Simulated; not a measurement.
# How the vacancy formation energy of hcp Hf moves with the method

No measured value is used here.

| level (code) | value (eV) |
|---|---|
| PBE | 2.27 |
| PBEsol | 2.34 |
| r²SCAN | 2.57 |

Density-functional levels without +SOC have no spin–orbit coupling. Sites in the supercell: PBE 36, PBEsol 36, r²SCAN 36. Each level is taken at its own relaxed cell. The program's density-functional and Hartree–Fock values are scalar-relativistic unless marked +SOC, with PAW data made under PBE.

The program is a quantum-chemistry and plane-wave code.
